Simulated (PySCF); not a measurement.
How the method moves the proton affinities of ethylene glycol

Structure: `OCCO` (C2H6O2). Numbering: `[OH:1][CH2:2][CH2:3][OH:4]`

All levels share the PBE0-D3(BJ)/def2-SVP structures and the PBE0-D3(BJ)/def2-SVP thermal terms; only the single-point energies (PySCF) change. Values are proton affinities (298 K, kJ/mol).

Measured (NIST Chemistry WebBook): proton affinity (−ΔH) 816 kJ/mol.

| level | O1 | time |
| --- | --- | --- |
| HF/def2-TZVP | 797 | 2.7 s |
| M06/def2-TZVP (grid 3) | 797 | 23 s |
| M06-2X/def2-TZVP (grid 3) | 799 | 23 s |
| ωB97M-D3(BJ)/def2-TZVP (grid 3) | 800 | 24 s |
| PBE0-D3(BJ)/def2-SV(P) | 800 | 2.8 s |
| PBE0-D3(BJ)/ma-def2-SVP | 803 | 4.6 s |
| M06-L/def2-TZVP (grid 3) | 804 | 36 s |
| PBE0-D3(BJ)/6-311++G(2d,2p) | 808 | 11 s |
| PBE0-D3(BJ)/def2-TZVPD | 809 | 15 s |
| PBE0-D3(BJ)/ma-def2-TZVP | 809 | 11 s |
| PBE0-D3(BJ)/jun-cc-pV(T+d)Z | 811 | 19 s |
| PBE0-D3(BJ)/def2-TZVP | 812 | – |
| PBE0-D3(BJ)/pcseg-2 | 812 | 15 s |
| B97-2/def2-TZVP | 815 | 8.8 s |
| PBE0-D3(BJ)/6-31G* | 817 | 2.9 s |
| PBE0-D3(BJ)/6-31G | 842 | 2.1 s |

Times are wall times for all single points of a level on 1 thread of Arm Neoverse V1, a shared host; the dash marks the run that also made the structures. M06-L ran on a slower path of this set-up, which computes the density-fitting integrals anew in every SCF cycle while the other levels store them. So the times needn't show the usual order of cost, and those levels read slower than they are.

Hartree-Fock leaves out electron correlation, so its proton affinities can be off by tens of kJ/mol.

The spread: 45 kJ/mol, from 797 to 842.
